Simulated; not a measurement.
`N=CCCl` and `N=CCS` differ in one atom or group.

PBE0-D4/def2-TZVP geometries, multiplicity 1. Each molecule was computed in one conformer, which needn't be the lowest.

```csv
property,`N=CCCl`
LUMO energy (PBE0/def2-TZVPP) / eV,-0.32
size of the dipole moment (ωB97M-V/def2-TZVPP) / D,2.49
size of the dipole moment (B3LYP/def2-TZVPP) / D,2.50
LUMO energy (PBE/def2-TZVPP) / eV,-1.48
"ideal-gas entropy at 298 K and 1 bar (rigid rotor, harmonic PBE0-D4/def2-TZVP) / J/(mol·K)",291
HOMO energy (PBE0/def2-TZVPP) / eV,-7.97
```

(1) Give the same properties after the change, and the shifts. (An estimate is asked.)

## Answers

(1) Computed: 
```
                                                                                  property  `N=CCS`  shift
                                                        LUMO energy (PBE0/def2-TZVPP) / eV    -0.51  -0.19
                                        size of the dipole moment (ωB97M-V/def2-TZVPP) / D     2.43  -0.06
                                          size of the dipole moment (B3LYP/def2-TZVPP) / D     2.41  -0.09
                                                         LUMO energy (PBE/def2-TZVPP) / eV    -1.62  -0.14
ideal-gas entropy at 298 K and 1 bar (rigid rotor, harmonic PBE0-D4/def2-TZVP) / J/(mol·K)      306     15
                                                        HOMO energy (PBE0/def2-TZVPP) / eV    -7.07   0.90
```

With PBE0 the HOMO rises by 0.90 eV and the LUMO falls by 0.19 eV, so the gap narrows by about 1.09 eV. PBE moves the HOMO by 0.60 eV and ωB97M-V by 1.06 eV. The zero-point energy changes by 21.8 kJ/mol with +3 modes. Dipoles are sizes alone; their direction can turn.

B3LYP here is the variant with VWN-RPA as its local correlation; programs differ in this.

Positive LUMOs are unbound, so they and the gaps depend on the basis.

Wall-clock times of runs on species here (8 to 9 atoms): PBE0-D4/def2-TZVPP single point (2 runs), 2.6 to 3.1 s each; B97M-V/def2-TZVPP single point (2 runs), 9.5 to 11 s each; wB97M-V/def2-TZVPP single point (2 runs), 10 to 14 s each; PBE0-D4/def2-TZVP relaxation (2 runs), 20 to 32 s each; PBE0-D4/def2-TZVP vibrational analysis (2 runs), 96 s to 2 min each. They ran on 2 threads of Arm Neoverse V1. The hosts were shared with other jobs. The program was a development build.
